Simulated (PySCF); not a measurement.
Molecule: `C(CF)Cl`, C₂H₄ClF.

Structure with atom numbers: `[F:1][CH2:2][CH2:3][Cl:4]`. Each H is labelled by its parent atom.

Spin–spin couplings on one PBE0-D3(BJ)/def2-SVP geometry, PySCF, gas phase, non-relativistic, equivalent pairs averaged; isotopes $^{13}$C, $^{1}$H, $^{19}$F; basis pcJ-1.

Task: How do the couplings (Hz) change with the functional? Times are CPU seconds on 1 thread of an Arm Neoverse V1, shared host.

Result: 
| functional | functions | $^{1}J$(C2,H(C2)) | $^{1}J$(C3,H(C3)) | $^{1}J$(F1,C2) | $^{1}J$(C2,C3) | $^{2}J$(F1,H(C2)) | $^{2}J$(F1,C3) | $^{2}J$(H(C3),H(C3)) | core-s |
| --- | --- | --- | --- | --- | --- | --- | --- | --- | --- |
| HF | 152 | 193.4 | 192.5 | -134.0 | 77.7 | 64.3 | 42.9 | -25.8 | 8.2 |
| LDA | 152 | 121.5 | 121.3 | -253.3 | 26.5 | 38.0 | 11.2 | -6.1 | 7.4 |
| PBE | 152 | 145.4 | 144.3 | -266.3 | 36.9 | 47.9 | 17.7 | -9.0 | 12 |
| KT2 | 152 | 154.4 | 153.3 | -264.8 | 27.5 | 48.5 | 10.3 | -12.8 | 13 |
| B3LYP | 152 | 159.3 | 158.2 | -243.0 | 44.4 | 53.4 | 24.9 | -10.7 | 17 |
| PBE0 | 152 | 151.0 | 149.6 | -237.0 | 42.9 | 51.7 | 25.4 | -11.3 | 13 |
| B97-2 | 152 | 144.5 | 142.8 | -229.9 | 41.7 | 45.7 | 21.4 | -9.8 | 13 |
| BHandHLYP | 152 | 171.7 | 170.2 | -204.3 | 54.6 | 59.8 | 33.9 | -14.0 | 15 |
| CAM-B3LYP | 152 | 156.9 | 155.7 | -226.2 | 44.8 | 52.5 | 26.4 | -11.3 | 18 |
